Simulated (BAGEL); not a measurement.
# CH5NSi (SMILES C[Si]N): a chain of runs

Aim: a single-point energy (HF/def2-SV(P)), then a single-point energy (NEVPT2(2,2)/def2-SV(P)), then a single-point energy (CASPT2(2,2)/def2-SV(P)) of CH5NSi. 

The calculation is run with BAGEL 1.2.2.

1 further run of the same task is left out (set aside as unsound or not needed).

### 1 Starting point

CH5NSi has 8 atoms, charge 0, and is taken as a singlet. As SMILES, `C[Si]N`. The C1–Si2 distance was set to 3.618 Å, away from the relaxed value. At this shape a bond of the SMILES string is far longer than usual.

Bond lengths: Si2–N3 1.709 Å, C1–H4 1.094 Å, C1–H5 1.094 Å, C1–H6 1.098 Å, N3–H7 1.008 Å, N3–H8 1.010 Å. Angles: Si2–N3–H7 121.7°, Si2–N3–H8 126.1°, H7–N3–H8 112.1°, H4–C1–H5 108.8°, H4–C1–H6 108.0°, H5–C1–H6 106.1°.

### 2 A single-point energy at HF/def2-SV(P) (density fitting with svp-jkfit) (run 1)

Contents of input.json:

```json
{ "bagel": [

{
  "title": "molecule",
  "basis": "def2-sv_p_.json",
  "df_basis": "svp-jkfit",
  "angstrom": true,
  "geometry": [
    { "atom": "C", "xyz": [      -2.121453,       0.978513,      -1.433940 ] },
    { "atom": "Si", "xyz": [       0.963800,       0.653800,       0.427700 ] },
    { "atom": "N", "xyz": [       0.932200,      -1.034400,       0.690700 ] },
    { "atom": "H", "xyz": [      -2.487853,       0.052013,      -1.886140 ] },
    { "atom": "H", "xyz": [      -2.023953,       1.737213,      -2.215940 ] },
    { "atom": "H", "xyz": [      -2.892853,       1.348813,      -0.745940 ] },
    { "atom": "H", "xyz": [       1.651200,      -1.501900,       1.220100 ] },
    { "atom": "H", "xyz": [       0.225200,      -1.675700,       0.360300 ] }
  ]
},

{ "title": "hf" },

{ "title": "print", "file": "orbitals.molden", "orbitals": true }

]}
```

The basis set def2-SV(P) is read from a file made from the Basis Set Exchange's data (not shown).

Run with:

```console
BAGEL_NUM_THREADS=1 BAGEL input.json > input.out
```

Log:

```text
* using 1 threads per process

  ===============================================================
  ===============================================================

  *** Geometry ***

  { "atom" : "C", "xyz" : [     -4.008965,      1.849122,     -2.709754 ] },
  { "atom" : "Si", "xyz" : [      1.821318,      1.235503,      0.808236 ] },
  { "atom" : "N", "xyz" : [      1.761603,     -1.954733,      1.305234 ] },
  { "atom" : "H", "xyz" : [     -4.701361,      0.098290,     -3.564288 ] },
  { "atom" : "H", "xyz" : [     -3.824717,      3.282857,     -4.187520 ] },
  { "atom" : "H", "xyz" : [     -5.466700,      2.548887,     -1.409622 ] },
  { "atom" : "H", "xyz" : [      3.120316,     -2.838180,      2.305655 ] },
  { "atom" : "H", "xyz" : [      0.425566,     -3.166614,      0.680868 ] },

  Number of auxiliary basis functions:      370

  Since a DF basis is specified, we compute 2- and 3-index integrals:
    o Being stored without compression. Storage requirement is 0.009 GB

  Number of basis functions:       56
  Number of electrons      :       32

    * METHOD: MOLECULE                             0.10

  *** RHF ***

  === Nuclear Repulsion ===
    81.0406732881

      * DIIS with orbital gradients will be used.

  === RHF iteration (def2-sv_p_.json) ===
      0       -383.47807140          0.02865142           0.02
      1       -383.46962440          0.03014503           0.02
      2       -383.79829787          0.00505649           0.02
      3       -383.81007924          0.00230977           0.02
      4       -383.81243296          0.00072175           0.02
      5       -383.81280229          0.00027912           0.02
      6       -383.81285102          0.00008067           0.02
      7       -383.81285628          0.00003333           0.02
      8       -383.81285703          0.00000632           0.02
      9       -383.81285707          0.00000216           0.02
     10       -383.81285708          0.00000054           0.02
     11       -383.81285708          0.00000020           0.02
     12       -383.81285708          0.00000011           0.02
     13       -383.81285708          0.00000006           0.02
     14       -383.81285708          0.00000003           0.02
     15       -383.81285708          0.00000001           0.02
    * SCF iteration converged.

    * Permanent dipole moment:
           (   -1.363433,     1.025598,    -1.000166) a.u.

    * METHOD: HF                                   0.44

    * METHOD: PRINT                                0.01

  ===============================================================
```

It took 0.7 s on 1 thread of Arm Neoverse V2, shared host; peak memory 0.14 GiB.

### 3 The energy at NEVPT2(2,2)/def2-SV(P) (density fitting with svp-jkfit) (run 2)

input.json, as its differences from that of step 2:

```diff
@@ -21,2 +21,16 @@
 
+{ "title": "casscf", "nstate": 1, "nact": 2, "nclosed": 15, "nspin": 0, "active": [16, 17], "maxiter": 200, "natocc": true },
+
+{
+  "title": "nevpt2",
+  "nstate": 1,
+  "nact": 2,
+  "nclosed": 15,
+  "nspin": 0,
+  "active": [16, 17],
+  "maxiter": 200,
+  "natocc": true,
+  "ncore": 7
+},
+
 { "title": "print", "file": "orbitals.molden", "orbitals": true }
```

The basis set def2-SV(P) is read from a file made from the Basis Set Exchange's data (not shown).

Run with:

```console
BAGEL_NUM_THREADS=1 BAGEL input.json > input.out
```

Log:

```text
* using 1 threads per process

  ===============================================================
  ===============================================================

  *** Geometry ***

  { "atom" : "C", "xyz" : [     -4.008965,      1.849122,     -2.709754 ] },
  { "atom" : "Si", "xyz" : [      1.821318,      1.235503,      0.808236 ] },
  { "atom" : "N", "xyz" : [      1.761603,     -1.954733,      1.305234 ] },
[... 4 lines of this table left out ...]
  { "atom" : "H", "xyz" : [      0.425566,     -3.166614,      0.680868 ] },

  Number of auxiliary basis functions:      370

  Since a DF basis is specified, we compute 2- and 3-index integrals:
    o Being stored without compression. Storage requirement is 0.009 GB

  Number of basis functions:       56
  Number of electrons      :       32

    * METHOD: MOLECULE                             0.10

  *** RHF ***

  === Nuclear Repulsion ===
    81.0406732881

      * DIIS with orbital gradients will be used.

  === RHF iteration (def2-sv_p_.json) ===
      0       -383.47807140          0.02865142           0.02
      1       -383.46962440          0.03014503           0.02
      2       -383.79829787          0.00505649           0.02
[... 12 lines of this table left out ...]
     15       -383.81285708          0.00000001           0.02
    * SCF iteration converged.

    * Permanent dipole moment:
           (   -1.363433,     1.025598,    -1.000166) a.u.

    * METHOD: HF                                   0.44

  ---------------------------
      CASSCF calculation
  ---------------------------

    ==== Active orbitals : =====
         Orbital 16
         Orbital 17
    ============================

    * nstate   :      1
    * nclosed  :     15
    * nact     :      2
    * nvirt    :     39
  === CASSCF iteration (def2-sv_p_.json) ===

    * Using the second-order algorithm

      0  0      -383.86041470     9.65e-03      0.01

      1  0      -383.88189822     1.15e-03      0.13
[... 21 lines of this table left out ...]
     12  0      -383.88234080     4.04e-09      0.10

    * Second-order optimization converged. *

     guess   0:   closed 1.                   open ..

  === FCI iteration ===

      0  0      -383.79827134     7.55e-02      0.00
      1  0      -383.87528420     2.21e-02      0.00
      2  0 *    -383.88234080     3.20e-16      0.00

     * ci vector, state   0, <S^2> = 0.0000
       2.     0.8700542030
       .2    -0.4929560668

    * METHOD: CASSCF                               1.67

    * freezing 7 orbitals

  === DF-NEVPT2 calculation ===

    * 3-index integral transformation done
    * assembly done

      NEVPT2 correlation energy:   -0.3392276374      0.04

          (+0)     -0.2782747407
          (+0)'    -0.0145321526
          (+1)     -0.0088050811
          (+1)'    -0.0000000000
          (+2)     -0.0003252730
          (-1)     -0.0366652327
          (-1)'     0.0000000000
          (-2)     -0.0006251572

      NEVPT2 total energy:       -384.2215684353

    * METHOD: NEVPT2                               0.09

    * METHOD: PRINT                                0.01

  ===============================================================
```

Wall time 2.5 s (1 thread of Arm Neoverse V2, shared host); peak memory 0.14 GiB.

### 4 The energy at CASPT2(2,2)/def2-SV(P) (density fitting with svp-jkfit) (run 3)

Contents of caspt2.json:

```json
{ "bagel" : [

{
  "title" : "molecule",
  "basis" : "def2-sv_p_.json",
  "df_basis" : "svp-jkfit",
  "angstrom" : "true",
  "geometry" : [
    { "atom" : "C", "xyz" : [      -2.121453,       0.978513,      -1.433940 ] },
    { "atom" : "Si", "xyz" : [       0.963800,       0.653800,       0.427700 ] },
    { "atom" : "N", "xyz" : [       0.932200,      -1.034400,       0.690700 ] },
    { "atom" : "H", "xyz" : [      -2.487853,       0.052013,      -1.886140 ] },
    { "atom" : "H", "xyz" : [      -2.023953,       1.737213,      -2.215940 ] },
    { "atom" : "H", "xyz" : [      -2.892853,       1.348813,      -0.745940 ] },
    { "atom" : "H", "xyz" : [       1.651200,      -1.501900,       1.220100 ] },
    { "atom" : "H", "xyz" : [       0.225200,      -1.675700,       0.360300 ] }
  ]
},

{
  "title" : "hf"
},

{
  "title" : "casscf",
  "nstate" : 1,
  "nact" : 2,
  "nclosed" : 15,
  "active" : [16, 17],
  "maxiter" : 200,
  "natocc" : "true"
},

{
  "title" : "print",
  "file" : "orbitals.molden",
  "orbitals" : "true"
},

{
  "title" : "smith",
  "method" : "caspt2",
  "ms" : "true",
  "xms" : "true",
  "sssr" : "true",
  "shift" : 0.2,
  "shift_imag" : "true",
  "ncore" : 7
}

]}
```

The basis set def2-SV(P) is read from a file made from the Basis Set Exchange's data (not shown).

Run with:

```console
BAGEL_NUM_THREADS=1 BAGEL caspt2.json > caspt2.out
```

Log:

```text
* using 1 threads per process

  ===============================================================
  ===============================================================

  *** Geometry ***

  { "atom" : "C", "xyz" : [     -4.008965,      1.849122,     -2.709754 ] },
  { "atom" : "Si", "xyz" : [      1.821318,      1.235503,      0.808236 ] },
  { "atom" : "N", "xyz" : [      1.761603,     -1.954733,      1.305234 ] },
[... 4 lines of this table left out ...]
  { "atom" : "H", "xyz" : [      0.425566,     -3.166614,      0.680868 ] },

  Number of auxiliary basis functions:      370

  Since a DF basis is specified, we compute 2- and 3-index integrals:
    o Being stored without compression. Storage requirement is 0.009 GB

  Number of basis functions:       56
  Number of electrons      :       32

    * METHOD: MOLECULE                             0.10

  *** RHF ***

  === Nuclear Repulsion ===
    81.0406732881

      * DIIS with orbital gradients will be used.

[... 6 lines left out ...]
    * SCF iteration converged.
[... 1 line left out ...]
    * Permanent dipole moment:
[... 27 lines left out ...]
    * Second-order optimization converged. *
[... 9 lines left out ...]
     * ci vector, state   0, <S^2> = 0.0000
[... 16 lines left out ...]
    * Zeroth order energy : state  0       -0.2851391525

    * CASPT2 iteration is performed using orthogonal basis

      -------------------------------------------  CASPT2 iteration  ---------------------------------------------------
       #      aibj      arbs      arbi      airj      risj      airs      arst      rist         Etot      error   time
      ------------------------------------------------------------------------------------------------------------------

       0  -0.27672  -0.00082  -0.03934  -0.00952  -0.00051  -0.01422  -0.00000   0.00000   -0.3411274  0.0008449   0.02
       1  -0.27673  -0.00082  -0.03938  -0.00953  -0.00052  -0.01432  -0.00000  -0.00000   -0.3413205  0.0000892   0.02
       2  -0.27673  -0.00082  -0.03938  -0.00953  -0.00052  -0.01433  -0.00000  -0.00000   -0.3413230  0.0000105   0.02
       3  -0.27673  -0.00082  -0.03938  -0.00953  -0.00052  -0.01433  -0.00000  -0.00000   -0.3413230  0.0000015   0.02
       4  -0.27673  -0.00082  -0.03938  -0.00953  -0.00052  -0.01433   0.00000  -0.00000   -0.3413230  0.0000001   0.02

      ------------------------------------------------------------------------------------------------------------------

    * CASPT2 energy : state  0     -384.2262265556
        w/o shift correction       -384.2236638469
        reference weight              0.8840289173

    * METHOD: SMITH                                0.16

  ===============================================================
```

Wall time 2.6 s (1 thread of Arm Neoverse V2, shared host); peak memory 0.14 GiB.

### 5 What came out

| quantity | value |
| --- | --- |
| run 1, HF/def2-SV(P): total energy | -383.81286 Eh |
| run 1, HF/def2-SV(P): dipole moment | 5.03 D |
| run 1, HF/def2-SV(P): HOMO energy | -6.16 eV |
| run 1, HF/def2-SV(P): LUMO energy | 0.72 eV |
| run 1, HF/def2-SV(P): HOMO–LUMO gap | 6.88 eV |
| run 2, NEVPT2(2,2)/def2-SV(P): total energy | -384.22157 Eh |
| run 3, CASPT2(2,2)/def2-SV(P): total energy | -384.22623 Eh |

What this shows: One bond (run 1, HF/def2-SV(P)) is far stretched, which a spin-restricted single reference describes badly; a broken-symmetry solution may lie lower.
